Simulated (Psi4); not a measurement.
# MP2/def2-SVP (density fitting, density fitting for correlation, sweep point 1) run of CH2AlN (SMILES N#[C][AlH2]), part 2 of 2

Psi4 1.11. The steps go on from the part before.

## Step 3: The doublet anion, same level

The input, calc.in:

```
memory 1600 mb

molecule system {
  -1 2
  N      2.61216842    -2.54357136     2.63465616
  C      1.34964240    -1.31902883     1.34510706
  Al    -0.76949648     0.73699319    -0.82127497
  H     -3.07968667    -0.61019257    -2.11687120
  H     -0.01833034     3.59652676    -1.11985170
  units au
  symmetry c1
}

set basis def2-SVP
set reference uhf
set puream true
set scf_type df
set num_frozen_docc 7
set maxiter 150

energy_value, wavefunction = energy("mp2", return_wfn=True)
```

Started as:

```bash
$ psi4 calc.in calc.out -n 1
```

calc.out:

```text
Psi4 1.11 release

   => Loading Basis Set <=

    Name: DEF2-SVP
    Role: ORBITAL
    Keyword: BASIS

         ---------------------------------------------------------
                                   SCF
                              UHF Reference
                        1 Threads,   1525 MiB Core
         ---------------------------------------------------------

  ==> Geometry <==

    Molecular point group: c1
    Full point group: C1

    Geometry (in Bohr), charge = -1, multiplicity = 2:

       Center              X                  Y                   Z               Mass
    ------------   -----------------  -----------------  -----------------  -----------------
         N            2.086904773693    -2.024460175855     2.132599333503    14.003074004430
         C            0.824378753693    -0.799917645855     0.843050233503    12.000000000000
         AL          -1.294760126307     1.256104374145    -1.323331796497    26.981538530000
         H           -3.604950316307    -0.091081385855    -2.618928026497     1.007825032230
         H           -0.543593986307     4.115637944145    -1.621908526497     1.007825032230

  Running in c1 symmetry.

  Rotational constants: A =      4.25710  B =      0.16386  C =      0.15779 [cm^-1]
  Rotational constants: A = 127624.57749  B =   4912.52527  C =   4730.44119 [MHz]
  Nuclear repulsion =   69.014155664648129

  Charge       = -1
  Multiplicity = 2
  Electrons    = 29
  Nalpha       = 15
  Nbeta        = 14

  ==> Algorithm <==

  SCF Algorithm Type is DF.
  DIIS enabled.
  MOM disabled.
  Fractional occupation disabled.
  Guess Type is SAD.
  Energy threshold   = 1.00e-08
  Density threshold  = 1.00e-08
  Integral threshold = 1.00e-12

  ==> Primary Basis <==

  Basis Set: DEF2-SVP
    Blend: DEF2-SVP
    Number of shells: 26
    Number of basis functions: 56
    Number of Cartesian functions: 59
    Spherical Harmonics?: true
    Max angular momentum: 2

   => Loading Basis Set <=

    Name: (DEF2-SVP AUX)
    Role: JKFIT
    Keyword: DF_BASIS_SCF

  ==> Integral Setup <==

  DFHelper Memory: AOs need 0.009 GiB; user supplied 1.118 GiB.
  SCF_SUBTYPE=INCORE selected. In-core MEM_DF algorithm will be used.
  Using in-core AOs.

  ==> MemDFJK: Density-Fitted J/K Matrices <==

    J tasked:                   Yes
    K tasked:                   Yes
    wK tasked:                   No
    Memory [MiB]:              1144
    Algorithm:                 Core
    Schwarz Cutoff:           1E-12
    Mask sparsity (%):       1.0842
    Fitting Condition:        1E-10

   => Auxiliary Basis Set <=

  Basis Set: (DEF2-SVP AUX)
    Blend: DEF2-UNIVERSAL-JKFIT
    Number of shells: 100
    Number of basis functions: 316
    Number of Cartesian functions: 377
    Spherical Harmonics?: true
    Max angular momentum: 4

  Minimum eigenvalue in the overlap matrix is 3.2785426209E-03.
  Reciprocal condition number of the overlap matrix is 8.2891488760E-04.
    Using symmetric orthogonalization.

  ==> Pre-Iterations <==

  SCF Guess: Superposition of Atomic Densities via on-the-fly atomic UHF (no occupation information).

   -------------------------
    Irrep   Nso     Nmo
   -------------------------
     A         56      56
   -------------------------
    Total      56      56
   -------------------------

  ==> Iterations <==

                           Total Energy        Delta E     RMS |[F,P]|

   @DF-UHF iter SAD:  -333.99519696844538   -3.33995e+02   0.00000e+00
   @DF-UHF iter   1:  -335.13167594764656   -1.13648e+00   6.42633e-03 ADIIS/DIIS
   @DF-UHF iter   2:  -335.20421048264978   -7.25345e-02   4.60998e-03 ADIIS/DIIS
   @DF-UHF iter   3:  -335.23770029943131   -3.34898e-02   1.05642e-03 ADIIS/DIIS
   @DF-UHF iter   4:  -335.24245792198292   -4.75762e-03   5.84065e-04 ADIIS/DIIS
   @DF-UHF iter   5:  -335.24482229384910   -2.36437e-03   2.33271e-04 ADIIS/DIIS
   @DF-UHF iter   6:  -335.24546386882548   -6.41575e-04   1.00946e-04 ADIIS/DIIS
   @DF-UHF iter   7:  -335.24557676609612   -1.12897e-04   6.55028e-05 DIIS
   @DF-UHF iter   8:  -335.24564067942589   -6.39133e-05   5.06070e-05 DIIS
   @DF-UHF iter   9:  -335.24569692613102   -5.62467e-05   4.00279e-05 DIIS
   @DF-UHF iter  10:  -335.24576083675890   -6.39106e-05   2.21346e-05 DIIS
   @DF-UHF iter  11:  -335.24578246294720   -2.16262e-05   4.19850e-06 DIIS
   @DF-UHF iter  12:  -335.24578270883234   -2.45885e-07   1.67167e-06 DIIS
   @DF-UHF iter  13:  -335.24578274542597   -3.65936e-08   8.40878e-07 DIIS
   @DF-UHF iter  14:  -335.24578275362393   -8.19796e-09   5.51076e-07 DIIS
   @DF-UHF iter  15:  -335.24578275802213   -4.39820e-09   3.24522e-07 DIIS
   @DF-UHF iter  16:  -335.24578275979832   -1.77619e-09   1.53798e-07 DIIS
   @DF-UHF iter  17:  -335.24578276011113   -3.12809e-10   5.35788e-08 DIIS
   @DF-UHF iter  18:  -335.24578276014194   -3.08091e-11   1.91174e-08 DIIS
   @DF-UHF iter  19:  -335.24578276014540   -3.46745e-12   7.33065e-09 DIIS
  Energy and wave function converged.

  ==> Post-Iterations <==

   @Spin Contamination Metric:   5.291122980E-02
   @S^2 Expected:                7.500000000E-01
   @S^2 Observed:                8.029112298E-01
   @S   Expected:                5.000000000E-01
   @S   Observed:                5.000000000E-01

    Orbital Energies [Eh]
    ---------------------

    Alpha Occupied:

       1A    -58.235439     2A    -15.376113     3A    -11.049532
       4A     -4.673615     5A     -2.997023     6A     -2.990392
       7A     -2.989631     8A     -1.013972     9A     -0.480275
      10A     -0.378920    11A     -0.308569    12A     -0.295629
      13A     -0.294501    14A     -0.235234    15A     -0.019222

    Alpha Virtual:

      16A      0.284446    17A      0.320687    18A      0.324308
      19A      0.383742    20A      0.408804    21A      0.476783
      22A      0.567707    23A      0.635532    24A      0.647469
      25A      0.775775    26A      0.826294    27A      0.829943
      28A      0.865197    29A      0.866600    30A      0.980518
      31A      1.009283    32A      1.019556    33A      1.045977
      34A      1.093611    35A      1.242834    36A      1.272683
      37A      1.294498    38A      1.321633    39A      1.479757
      40A      1.651465    41A      1.975265    42A      1.975990
      43A      2.041552    44A      2.099869    45A      2.125158
      46A      2.129519    47A      2.197979    48A      2.237339
      49A      2.489626    50A      2.643953    51A      2.785338
      52A      2.787468    53A      3.204626    54A      3.424881
      55A      3.442430    56A      3.919381

    Beta Occupied:

       1A    -58.232086     2A    -15.364380     3A    -11.058082
       4A     -4.668568     5A     -2.987611     6A     -2.986887
       7A     -2.982860     8A     -0.996326     9A     -0.473248
      10A     -0.358791    11A     -0.298133    12A     -0.286202
      13A     -0.273474    14A     -0.244040

    Beta Virtual:

      15A      0.257604    16A      0.328894    17A      0.332306
      18A      0.337275    19A      0.421560    20A      0.435336
      21A      0.478231    22A      0.572491    23A      0.639682
      24A      0.708376    25A      0.821457    26A      0.831630
      27A      0.843591    28A      0.868769    29A      0.880174
      30A      0.984857    31A      0.999611    32A      1.029077
      33A      1.053367    34A      1.097602    35A      1.242654
      36A      1.273351    37A      1.328213    38A      1.333355
      39A      1.486345    40A      1.655078    41A      1.968240
      42A      1.974078    43A      2.036591    44A      2.087966
      45A      2.113457    46A      2.115557    47A      2.201480
      48A      2.235103    49A      2.485738    50A      2.641358
      51A      2.814321    52A      2.815882    53A      3.205590
      54A      3.437215    55A      3.447668    56A      3.925393

    Final Occupation by Irrep:
              A
    DOCC [    14 ]
    SOCC [     1 ]
    NA   [    15 ]
    NB   [    14 ]

  @DF-UHF Final Energy:  -335.24578276014540

   => Energetics <=

    Nuclear Repulsion Energy =             69.0141556646481291
    One-Electron Energy =                -605.9711239205528273
    Two-Electron Energy =                 201.7111854957593096
    Total Energy =                       -335.2457827601454028

  UHF NO Occupations:
  HONO-2 :   13  A 1.9943166
  HONO-1 :   14  A 1.9859834
  HONO-0 :   15  A 1.0000000
  LUNO+0 :   16  A 0.0140166
  LUNO+1 :   17  A 0.0056834
  LUNO+2 :   18  A 0.0051442
  LUNO+3 :   19  A 0.0008837

Computation Completed

Properties will be evaluated at   0.000000,   0.000000,   0.000000 [a0]

Properties computed using the SCF density matrix

 Multipole Moments:

 ------------------------------------------------------------------------------------
     Multipole            Electronic (a.u.)      Nuclear  (a.u.)        Total (a.u.)
 ------------------------------------------------------------------------------------

 L = 1.  Multiply by 2.5417464519 to convert [e a0] to [Debye]
 Dipole X            :          1.5844790           -1.4258200            0.1586590
 Dipole Y            :         -1.5369410            1.3831863           -0.1537547
 Dipole Z            :          1.6197262           -1.4576532            0.1620730
 Magnitude           :                                                    0.2740088

 ------------------------------------------------------------------------------------

	total time  =          1 seconds =       0.02 minutes

  //>>>>>>>>>>>>>>>>>>>>>>>>>>>>>>>>>>>//
  //               DFMP2               //
  //<<<<<<<<<<<<<<<<<<<<<<<<<<<<<<<<<<<//

   => Loading Basis Set <=

    Name: (DEF2-SVP AUX)
    Role: RIFIT
    Keyword: DF_BASIS_MP2

	 --------------------------------------------------------
	                          DF-MP2
	      2nd-Order Density-Fitted Moller-Plesset Theory
	              UMP2 Wavefunction,   1 Threads

	 --------------------------------------------------------

	 --------------------------------------------------------
	                 NBF =    56, NAUX =   186
	 --------------------------------------------------------
	   CLASS    FOCC     OCC    AOCC    AVIR     VIR    FVIR
	   ALPHA       7      15       8      41      41       0
	    BETA       7      14       7      42      42       0
	 --------------------------------------------------------

	-----------------------------------------------------------
	 ==================> DF-MP2 Energies <====================
	-----------------------------------------------------------
	 Reference Energy          =    -335.2457827601454028 [Eh]
	 Singles Energy            =      -0.0000000000000000 [Eh]
	 Same-Spin Energy          =      -0.0829321016295207 [Eh]
	 Opposite-Spin Energy      =      -0.2573488785776430 [Eh]
	 Correlation Energy        =      -0.3402809802071637 [Eh]
	 Total Energy              =    -335.5860637403525857 [Eh]
	-----------------------------------------------------------
	 ================> DF-SCS-MP2 Energies <==================
	-----------------------------------------------------------
	 SCS Same-Spin Scale       =       0.3333333333333333 [-]
	 SCS Opposite-Spin Scale   =       1.2000000000000000 [-]
	 SCS Same-Spin Energy      =      -0.0276440338765069 [Eh]
	 SCS Opposite-Spin Energy  =      -0.3088186542931716 [Eh]
	 SCS Correlation Energy    =      -0.3364626881696784 [Eh]
	 SCS Total Energy          =    -335.5822454483150636 [Eh]
	-----------------------------------------------------------

	total time  =          0 seconds =       0.00 minutes

    Psi4 run time: 0:00:01.31
```

Run time: 2.7 s. Hardware: 1 thread of Intel Xeon Platinum 8259CL at 2.50GHz (Skylake/Cascade Lake), shared host; peak memory 0.19 GiB.

## Step 4: Outcome

What follows sums up all 2 parts.

Level: MP2/def2-SVP (density fitting, density fitting for correlation, sweep point 1), 7 core orbitals frozen.

| quantity | value |
| --- | --- |
| singlet CH2AlN: total energy | -335.58095 Eh |
| singlet CH2AlN: HOMO energy (Hartree–Fock orbitals) | -12.35 eV |
| singlet CH2AlN: LUMO energy (Hartree–Fock orbitals) | 0.33 eV |
| singlet CH2AlN: HOMO–LUMO gap (Hartree–Fock orbitals) | 12.67 eV |
| singlet CH2AlN: correlation energy (7 core orbitals frozen) | -338.6 mEh |
| doublet anion: total energy | -335.58606 Eh |
| doublet anion: HOMO energy (Hartree–Fock orbitals) (highest over α and β) | -0.52 eV |
| doublet anion: LUMO energy (Hartree–Fock orbitals) (lowest over α and β) | 7.01 eV |
| doublet anion: correlation energy (7 core orbitals frozen) | -340.3 mEh |
| doublet anion: ⟨S²⟩ of the reference determinant | 0.803 |
| vertical electron affinity (to the doublet anion) | 0.139 eV |

At fixed nuclei the extra electron is bound by 0.14 eV (3.2 kcal/mol). The basis has no diffuse functions, so the error can be as large as this value.
